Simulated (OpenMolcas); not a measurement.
# C2Si, step by step

Wanted: a single-point energy (singlet C2Si, HF/ANO-S-MB), then a single-point energy (singlet C2Si, CASSCF(2,2)/ANO-S-VTZP), then the energy (singlet C2Si, CASPT2(2,2)/ANO-S-VTZP), then the energy (triplet C2Si, CASPT2(2,2)/ANO-S-VTZP) of C2Si. 

The calculation is run with OpenMolcas 26.06.

### 1 The system as given

The species is C2Si (3 atoms), meant as a singlet with charge 0. The shape is that of a GFN2-xTB optimisation.

Bond lengths: C1–C2 1.259 Å, C2–Si3 1.781 Å. Angles: C1–C2–Si3 180.0°.

### 2 The energy at HF/ANO-S-MB (run 1)

The input, step1.input:

```
&GATEWAY
Coord
3
angstrom
C       -1.111830       0.737510      -0.522770
C       -0.135170       0.089220      -0.063600
Si       1.247000      -0.826740       0.586370
Basis=ANO-S-MB
Group=NoSym
&SEWARD
&SCF
PrOrbitals=1 1
```

Launch:

```bash
$ export MOLCAS_MEM=1860
$ pymolcas step1.input > step1.log
```

The program printed:

```text
--- Start Module: gateway ---
[...]
--- Stop Module: gateway /rc=_RC_ALL_IS_WELL_ ---
--- Start Module: seward ---
[...]
      Basis functions           19
--- Stop Module: seward /rc=_RC_ALL_IS_WELL_ ---
--- Start Module: scf ---
[...]
       Convergence after  10 Iterations
[...]
::    Total SCF energy                               -364.3423870969
[...]
      Total spin, S                                     0.0000000000
[...]
      Total electronic charge=   26.000000
      Total            charge=   -0.000000
[...]
      Dipole Moment (debye):
      Origin of the operator (angstrom)=    0.3833   -0.2541    0.1802
                   X=  4.8602E+00               Y= -3.2223E+00               Z=  2.2854E+00           Total=  6.2632E+00
      Quadrupole Moment (debye*angstrom):
[...]
--- Stop Module: scf /rc=_RC_ALL_IS_WELL_ ---
[...]
```

Run time: 1.8 s. Hardware: 1 thread of Arm Neoverse V1, shared host; peak memory 0.37 GiB.

### 3 The energy at CASSCF(2,2)/ANO-S-VTZP (RICD fitting) (run 2)

The input, step2.inp:

```
* C2Si CASSCF
>>> EXPORT MOLCAS_PRINT=2
&GATEWAY
COORD
3
angstrom
C       -1.111830       0.737510      -0.522770
C       -0.135170       0.089220      -0.063600
Si       1.247000      -0.826740       0.586370
BASIS
ANO-S-MB
GROUP
NoSym
&SEWARD
&RASSCF
FILEORB
$CurrDir/step1.ScfOrb
ALTER
2
1 8 13
1 14 19
SPIN
1
NACTEL
2 0 0
INACTIVE
12
RAS2
2
ORBLISTING
Nothing
>>> COPY $Project.RunFile RUNFIL1
>>> COPY $Project.RasOrb INPORB
&GATEWAY
COORD
3
angstrom
C       -1.111830       0.737510      -0.522770
C       -0.135170       0.089220      -0.063600
Si       1.247000      -0.826740       0.586370
BASIS
ANO-S-VTZP
GROUP
NoSym
RICD
&SEWARD
>>> COPY $Project.RunFile RUNFIL2
&EXPBAS
&RASSCF
FILEORB
$Project.ExpOrb
SPIN
1
NACTEL
2 0 0
INACTIVE
12
RAS2
2
ORBLISTING
Nothing
ORBAPPEAR
Compact
```

Launch:

```bash
$ export MOLCAS_MEM=1860
$ pymolcas step2.inp > step2.log
```

The program printed:

```text
--- Start Module: gateway ---
[...]
--- Stop Module: gateway /rc=_RC_ALL_IS_WELL_ ---
[...]
      Basis functions           19
[...]
      Number of active orbitals                  2
[...]
      Spin quantum number                      0.0
[...]
      Active orbitals                            2
[...]
      Number of CSFs                             3
[...]
      Number of root(s) required                 1
[...]
      Convergence after 11 iterations
[...]
      printout of CI-coefficients larger than  0.05 for root  1
      energy=    -364.348252
      conf/sym  11     Coeff  Weight
             1  20   0.99882 0.99764
      Natural orbitals and occupation numbers for root  1
      sym 1:   1.995271   0.004729
      ************************************************************************************************************************
      *                                                    Final results                                                     *
[...]
::    RASSCF root number  1 Total energy:   -364.34825192
[...]
      Basis functions           73
[...]
--- Start Module: expbas ---
[...]
--- Stop Module: expbas /rc=_RC_ALL_IS_WELL_ ---
--- Start Module: rasscf ---
[...]
      Convergence after 14 iterations
[...]
      Natural orbitals and occupation numbers for root  1
      sym 1:   1.993809   0.006191
      ************************************************************************************************************************
      *                                                    Final results                                                     *
[...]
::    RASSCF root number  1 Total energy:   -364.52671232
[...]
      Total electronic charge=   26.000000
      Total            charge=   -0.000000
[...]
      Dipole Moment (debye):
      Origin of the operator (angstrom)=    0.3833   -0.2541    0.1802
                   X=  4.3687E+00               Y= -2.8968E+00               Z=  2.0542E+00           Total=  5.6300E+00
      Quadrupole Moment (debye*angstrom):
[...]
--- Stop Module: rasscf /rc=_RC_ALL_IS_WELL_ ---
[...]
```

Run time: 5.7 s. Hardware: 1 thread of Arm Neoverse V1, shared host; peak memory 0.37 GiB.

### 4 A single-point energy at CASPT2(2,2)/ANO-S-VTZP (RICD fitting, ipea shift 0.25 Eh, pt2 variant SS) (run 3)

The input, step3.inp:

```
* C2Si CASPT2
>>> EXPORT MOLCAS_PRINT=2

&GATEWAY
  COORD
  3
  angstrom
  C       -1.111830       0.737510      -0.522770
  C       -0.135170       0.089220      -0.063600
  Si       1.247000      -0.826740       0.586370
  BASIS = ANO-S-VTZP
  GROUP = NoSym
  RICD

&SEWARD

&RASSCF
  FILEORB = $CurrDir/step2.RasOrb
  SPIN = 1
  NACTEL = 2 0 0
  INACTIVE = 12
  RAS2 = 2
  ORBLISTING = Nothing
  ORBAPPEAR = Compact

&CASPT2
  IMAGINARY = 0.2
```

Launch:

```bash
$ export MOLCAS_MEM=1860
$ pymolcas step3.inp > step3.log
```

The program printed:

```text
--- Start Module: gateway ---
[...]
--- Stop Module: gateway /rc=_RC_ALL_IS_WELL_ ---
[...]
      Basis functions           73
[...]
--- Start Module: rasscf ---
[...]
      Number of active orbitals                  2
[...]
      Spin quantum number                      0.0
[...]
      Active orbitals                            2
[...]
      Number of CSFs                             3
[...]
      Number of root(s) required                 1
[...]
      Convergence after  4 iterations
[...]
      printout of CI-coefficients larger than  0.05 for root  1
      energy=    -364.526712
      conf/sym  11     Coeff  Weight
             1  20   0.99845 0.99690
             3  02  -0.05563 0.00310
      Natural orbitals and occupation numbers for root  1
      sym 1:   1.993810   0.006190
      ************************************************************************************************************************
      *                                                    Final results                                                     *
[...]
::    RASSCF root number  1 Total energy:   -364.52671233
[...]
      Total electronic charge=   26.000000
      Total            charge=   -0.000000
[...]
      Dipole Moment (debye):
      Origin of the operator (angstrom)=    0.3833   -0.2541    0.1802
                   X=  4.3687E+00               Y= -2.8968E+00               Z=  2.0542E+00           Total=  5.6300E+00
      Quadrupole Moment (debye*angstrom):
[...]
--- Stop Module: rasscf /rc=_RC_ALL_IS_WELL_ ---
[...]
--- Start Module: caspt2 ---
[...]
      E2 (Variational):          -0.3341703542
      Total energy:            -364.8608826805
[...]
      Reference weight:           0.85640
[...]
::    CASPT2 Root  1     Total energy:   -364.86088268
[...]
--- Stop Module: caspt2 /rc=_RC_ALL_IS_WELL_ ---
[...]
```

Wall time 3.6 s (1 thread of Arm Neoverse V1, shared host); peak memory 0.083 GiB.

### 5 The triplet: the energy at CASPT2(2,2)/ANO-S-VTZP (RICD fitting, ipea shift 0.25 Eh, pt2 variant SS) (run 4)

The input, step4.input:

```
&GATEWAY
Coord
3
angstrom
C       -1.111830       0.737510      -0.522770
C       -0.135170       0.089220      -0.063600
Si       1.247000      -0.826740       0.586370
Basis = ANO-S-VTZP
Group = NoSym
RICD
&SEWARD
&RASSCF
FileOrb = $CurrDir/step2.RasOrb
Spin = 3
Nactel = 2 0 0
Inactive = 12
Ras2 = 2
OrbListing = Nothing
OrbAppear = Compact
&CASPT2
Imaginary = 0.2
```

Launch:

```bash
$ export MOLCAS_MEM=1860
$ pymolcas step4.input > step4.log
```

The program printed:

```text
--- Start Module: gateway ---
[...]
--- Stop Module: gateway /rc=_RC_ALL_IS_WELL_ ---
[...]
      Basis functions           73
[...]
--- Start Module: rasscf ---
[...]
      Number of active orbitals                  2
[...]
      Spin quantum number                      1.0
[...]
      Active orbitals                            2
[...]
      Number of CSFs                             1
[...]
      Number of root(s) required                 1
[...]
      Convergence after 38 iterations
[...]
      printout of CI-coefficients larger than  0.05 for root  1
      energy=    -364.458907
      conf/sym  11     Coeff  Weight
             1  uu   1.00000 1.00000
      Natural orbitals and occupation numbers for root  1
      sym 1:   1.000000   1.000000
      ************************************************************************************************************************
      *                                                    Final results                                                     *
[...]
::    RASSCF root number  1 Total energy:   -364.45890722
[...]
      Total electronic charge=   26.000000
      Total            charge=   -0.000000
[...]
      Dipole Moment (debye):
      Origin of the operator (angstrom)=    0.3833   -0.2541    0.1802
                   X= -1.4032E-01               Y=  9.3458E-02               Z= -6.5937E-02           Total=  1.8103E-01
      Quadrupole Moment (debye*angstrom):
[...]
--- Stop Module: rasscf /rc=_RC_ALL_IS_WELL_ ---
[...]
--- Start Module: caspt2 ---
[...]
      E2 (Variational):          -0.3334769967
      Total energy:            -364.7923842137
[...]
      Reference weight:           0.86080
[...]
::    CASPT2 Root  1     Total energy:   -364.79238421
[...]
--- Stop Module: caspt2 /rc=_RC_ALL_IS_WELL_ ---
[...]
```

Run time: 6.9 s. Hardware: 1 thread of Arm Neoverse V1, shared host; peak memory 0.083 GiB.

### 6 All runs side by side

```
run                                                                      level  integral approximation  active rule  partner  energy (Eh)  dipole moment (D) of the reference  wall time
  1                                                                HF/ANO-S-MB                    none            –     base  -364.342387                                6.26      1.8 s
  2                                      CASSCF(2,2)/ANO-S-VTZP (RICD fitting)                    RICD    bond pair     base  -364.526712                                5.63      5.7 s
  3  CASPT2(2,2)/ANO-S-VTZP (RICD fitting, ipea shift 0.25 Eh, pt2 variant SS)                    RICD    bond pair     base  -364.860883                                5.63      3.6 s
  4  CASPT2(2,2)/ANO-S-VTZP (RICD fitting, ipea shift 0.25 Eh, pt2 variant SS)                    RICD    bond pair  triplet            –                                   –      6.9 s
```

### 7 Outcome

| quantity | value |
| --- | --- |
| run 3, CASPT2(2,2)/ANO-S-VTZP: total energy | -364.86088 Eh |
| run 3, CASPT2(2,2)/ANO-S-VTZP: dipole moment (CASSCF density) | 5.63 D |

**Reading.** In run 1 the basis is minimal, so the values are rough. All runs together took 18 s, the longest 6.9 s. 1 of the 4 runs ended normally but are set aside, since settings or state are in doubt.
